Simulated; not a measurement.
Job for the program: U-CCSD(T)/cc-pV(T+d)Z on S2, 2S+1 = 3, a point of a bond scan (R = 4.378 Å). Files ending in .json are basis or fitting sets from the Basis Set Exchange.

Input:
```yaml
crystal:
  periodic: [false, false, false]
  atoms:
    - {symbol: S, position_ang: [-0.00000000, -0.00000000, -0.95183732]}
    - {symbol: S, position_ang: [0.00000000, 0.00000000, 3.42661435]}
basis:
  gaussian:
    orbitals: cc-pV_T+d_Z.json
magnetization: {spin_polarized: true, initial_magnetization: 2}
correlation: {method: ccsd_t, electrons: outside_noble_gas}
scf: {omitted_lower_state_checks: [cluster_reference]}
```

The log:

```
Functional definition: HF
[...]
these checks for a lower state are left out or cut short: cluster_reference
integrals: 0.08 GiB planned
451 factors; integrals over basis functions are off by at most 2.1e-4 eV
mean field: 0.15 GiB planned
mean field evaluation 1: about -21624.8024 eV, gradient 4.8e0 eV
mean field evaluation 2: about -21624.8036 eV, gradient 4.8e0 eV
mean field evaluation 4: about -21625.0982 eV, gradient 4.7e-1 eV
mean field evaluation 8: about -21625.0982 eV, gradient 1.8e-2 eV
mean field evaluation 16: about -21626.9077 eV, gradient 6.5e0 eV
mean field evaluation 32: about -21633.0933 eV, gradient 7.2e-1 eV
mean field evaluation 64: about -21633.1030 eV, gradient 2.7e-5 eV
mean field evaluation 96: about -21633.1051 eV, gradient 2.0e-3 eV
mean field evaluation 128: about -21628.8795 eV, gradient 2.0e0 eV
mean field evaluation 160: about -21625.6508 eV, gradient 3.6e0 eV
mean field evaluation 192: about -21625.0982 eV, gradient 7.7e-3 eV
mean field evaluation 224: about -21629.3999 eV, gradient 2.9e-6 eV
mean field evaluation 256: about -21629.5069 eV, gradient 9.9e-5 eV
mean field evaluation 288: about -21633.1028 eV, gradient 4.2e-4 eV
mean field evaluation 320: about -21632.3768 eV, gradient 4.6e0 eV
mean field evaluation 352: about -21633.1028 eV, gradient 4.4e-6 eV
mean field evaluation 384: about -21633.1048 eV, gradient 1.9e-2 eV
mean field evaluation 416: about -21633.1029 eV, gradient 3.0e-2 eV
mean field evaluation 448: about -21633.1022 eV, gradient 1.1e-1 eV
mean field evaluation 480: about -21633.1050 eV, gradient 9.4e-3 eV
mean field evaluation 512: about -21633.1038 eV, gradient 6.2e-2 eV
mean field evaluation 544: about -21633.0633 eV, gradient 1.9e0 eV
mean field evaluation 576: about -21633.1030 eV, gradient 6.3e-4 eV
mean field evaluation 608: about -21633.1050 eV, gradient 4.3e-4 eV
mean field evaluation 640: about -21633.1028 eV, gradient 4.5e-2 eV
mean field evaluation 672: about -21628.8158 eV, gradient 4.7e-1 eV
mean field -21633.10509834 eV, -795.0019489187 hartree, gradient 1.9e-10 eV, S^2 3.043354; 30 other end points of the search recorded, 0 dependent functions left out
10 core orbitals not correlated
reference -21633.10509834 eV, -795.0019489187 hartree; 7, 5 occupied and 61, 63 virtual orbitals, 451 factors
second order -6.20568679 eV of doubles, -0.00000000 eV of singles
coupled cluster: 0.21 GiB planned
cycle   1  -7.20407731 eV  change    -1.0e0 eV  update   7.0e-2
cycle   2  -7.55519101 eV  change   -3.5e-1 eV  update   2.9e-2
cycle   3  -7.59235515 eV  change   -3.7e-2 eV  update   1.5e-2
cycle   4  -7.60566212 eV  change   -1.3e-2 eV  update   1.1e-2
cycle   5  -7.63222272 eV  change   -2.7e-2 eV  update   8.8e-3
cycle   6  -7.64159915 eV  change   -9.4e-3 eV  update   3.2e-3
cycle   7  -7.64300697 eV  change   -1.4e-3 eV  update   1.1e-3
cycle   8  -7.64364214 eV  change   -6.4e-4 eV  update   4.3e-4
cycle   9  -7.64347658 eV  change    1.7e-4 eV  update   2.0e-4
cycle  10  -7.64350976 eV  change   -3.3e-5 eV  update   1.2e-4
cycle  11  -7.64354092 eV  change   -3.1e-5 eV  update   7.9e-5
cycle  12  -7.64356323 eV  change   -2.2e-5 eV  update   5.8e-5
cycle  13  -7.64356902 eV  change   -5.8e-6 eV  update   4.4e-5
cycle  14  -7.64354302 eV  change    2.6e-5 eV  update   2.8e-5
cycle  15  -7.64353975 eV  change    3.3e-6 eV  update   1.8e-5
cycle  16  -7.64353739 eV  change    2.4e-6 eV  update   1.4e-5
coupled cluster: 0.21 GiB planned
perturbative correction -0.32902185 eV, -0.0120913298 hartree
WARN: the results are in doubt because among natural orbitals full CI differs from the method by -0.287 eV
Total energy: -21641.07765757 eV, -795.2949350665 hartree
In doubt: among natural orbitals full CI differs from the method by -0.287 eV
Checks for a lower state left out: cluster_reference
```

The run converged. Its determinant has ⟨S²⟩ = 3.04, a mixture of spin states.

Warnings raised: large difference.

Cost: roughly 40 core-seconds.
